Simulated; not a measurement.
Several starts with the same atoms were relaxed. PH3. Multiplicity 1 throughout.

Calculation: frozen-core CCSD(T)/def2-TZVP, restricted.

```json
[
 {"": "A", "start": "T-shaped", "first stationary point": "first-order saddle (D3h; trigonal planar; against the end: sorted bond angles differing by up to 26°)", "final structure": "same bonds, pyramidal, angles summing to 281°", "point group": "C3v", "ΔE (kcal/mol)": "0.0"},
 {"": "B", "start": "trigonal planar", "first stationary point": "first-order saddle (D3h; trigonal planar; against the end: sorted bond angles differing by up to 26°)", "final structure": "same bonds, pyramidal, angles summing to 281°", "point group": "C3v", "ΔE (kcal/mol)": "0.0"},
 {"": "C", "start": "pyramidal, angles summing to 284°", "first stationary point": "minimum", "final structure": "same bonds, pyramidal, angles summing to 281°", "point group": "C3v", "ΔE (kcal/mol)": "0.0"}
]
```

A symmetric start tends to keep its symmetry and may stop on a saddle point; such points were followed down their imaginary modes. ΔE is the electronic energy of the final structure above the lowest one found. Bonds are judged by distance (1.2 times the sum of covalent radii, 1.32 for bridging hydrogen, 1.5 where pieces are held stiffly; atoms across a flat four-ring of two O, N, S or halogen bridges, and doubly bridged s-block atoms, are not joined). These are local relaxations, not a global search.
